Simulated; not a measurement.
`CCC(C)C#N` + `O=CO` → `N#COC=O` + `CCCC`  (substitution at a C–C bond)

Isolated molecules relaxed with PBE0-D4/def2-TZVP; ΔE leaves out vibrations. CCSD(T)/CBS adds triple-zeta CCSD(T) − MP2 to the extrapolated MP2 energy (def2 sets, frozen cores). This one scheme is used for every species. Each species was taken in one conformer, which may not be the lowest.

```json
{"species": "`CCC(C)C#N`", "CCSD(T)/CBS(def2) energy (Eh)": "-250.38003"}
{"species": "`O=CO`", "CCSD(T)/CBS(def2) energy (Eh)": "-189.60296"}
{"species": "`N#COC=O`", "CCSD(T)/CBS(def2) energy (Eh)": "-281.69242"}
{"species": "`CCCC`", "CCSD(T)/CBS(def2) energy (Eh)": "-158.24160"}
```

Task: Work out ΔE.

Result: ΔE = (-281.69242) + (-158.24160) − (-250.38003) − (-189.60296) = 0.04897 Eh = +30.7 kcal/mol.

Largest T1 diagnostic among the species: 0.017.

From BLYP to BHLYP (50 % exact exchange), in def2-TZVPP and without D4, ΔE moves by +3.9 kcal/mol. At CCSD(T), def2-SVP lies −3.1 kcal/mol from the extrapolated value and def2-TZVPP −0.9 kcal/mol.

Wall-clock times of runs on species here: PBE0-D4/def2-TZVP vibrational analysis (4 runs), 51 s to 4.7 min each. They ran on 2 threads of various AMD EPYC and Arm Neoverse processors (where recorded), plus one NVIDIA H100 GPU for one of the runs. Some shared hosts and GPUs; development build.
